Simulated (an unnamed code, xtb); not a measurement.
**C5H12O: which of two conformers lies lower**

Structure I: `CCC(C)(C)O`, a singlet. Structure II: `CCC(C)(C)O`, a singlet. Both are isolated molecules in the gas phase, relaxed with B3LYP/6-31G*.

I (Å):

```xyz
18

C     0.2485   -1.4642    2.0727
C     0.4716   -0.6431    0.7986
C    -0.7743    0.1137    0.2798
C    -0.4368    0.8396   -1.0321
C    -1.3225    1.1048    1.3109
O    -1.8511   -0.8122    0.0487
H     1.1267   -2.0805    2.2956
H     0.0667   -0.8247    2.9433
H    -0.6160   -2.1253    1.9562
H     0.8116   -1.3134   -0.0061
H     1.2868    0.0774    0.9518
H    -1.3295    1.3308   -1.4333
H     0.3408    1.5981   -0.8843
H    -0.0683    0.1311   -1.7863
H    -1.6564    0.5837    2.2126
H    -2.1823    1.6405    0.8954
H    -0.5582    1.8376    1.5921
H    -1.5590   -1.4297   -0.6416
```

II (Å):

```xyz
18

C     0.9387   -1.3701   -0.5513
C     0.0371   -0.1343   -0.6383
C     0.2709    0.9565    0.4251
C     1.6796    1.5626    0.3272
C    -0.0073    0.4430    1.8464
O    -0.7005    1.9638    0.0888
H     1.9986   -1.1149   -0.6638
H     0.8210   -1.8990    0.4013
H     0.6881   -2.0778   -1.3494
H     0.1526    0.3402   -1.6211
H    -1.0151   -0.4374   -0.5668
H     1.7872    2.3959    1.0344
H     2.4606    0.8319    0.5640
H     1.8574    1.9498   -0.6818
H     0.6996   -0.3372    2.1491
H    -1.0232    0.0388    1.9123
H     0.0800    1.2621    2.5727
H    -0.6038    2.6862    0.7300
```

Energies in hartree; the thermal terms are from B3LYP/6-31G* harmonic frequencies (ideal gas, rigid rotor, one conformer each, 298.15 K, 1 atm) and include the zero-point energy:

```
                              I           II
E, CCSD(T)/def2-SVP  −272.012033  −272.010775
    E, MP2/def2-SVP  −271.910068  −271.908860
  E, MP2/def2-TZVPP  −272.427908  −272.427413
  zero-point energy     0.165019     0.165034
       H(298 K) − E     0.173951     0.173964
       G(298 K) − E     0.134046     0.133940
```

Task: Correct the CCSD(T) difference for the basis set by the MP2 change, then work out ΔE, ΔE₀, ΔH and ΔG for I → II in kJ/mol (1 Eh = 2625.50 kJ/mol) and the equilibrium ratio [II]/[I].

Result: 1. Differences II − I: CCSD(T) +0.001258, MP2 in the small set +0.001208, MP2 in the large set +0.000495 Eh.
2. ΔE = +0.001258 + (+0.000495 − (+0.001208)) = +0.000545 Eh = +1.43 kJ/mol.
3. ΔE₀ = ΔE + ΔZPE = +0.000545 + (+0.000015) Eh = +1.47 kJ/mol.
4. ΔH = ΔE + (+0.000013) Eh = +1.47 kJ/mol.
5. ΔG = ΔE + (−0.000106) Eh = +1.15 kJ/mol, so ΔS = (ΔH − ΔG)/T = +1.0 J/(mol K).
6. kT = 0.9442 mEh, so K = [II]/[I] = exp(−ΔG/kT) = exp(−0.46) ≈ 0.63.

The two are too close for this level to say which is favoured. An error of 4 kJ/mol in ΔG would change K by a factor of 5. Mirror images and further conformers aren't counted.

Other levels gave ΔE = +2.3 (B3LYP/6-31G*); +3.2 (HF/def2-SVP); +3.2 (MP2/def2-SVP); +3.3 (CCSD(T)/def2-SVP) kJ/mol. The correlated steps freeze 6 core orbitals. Programs: unnamed code.
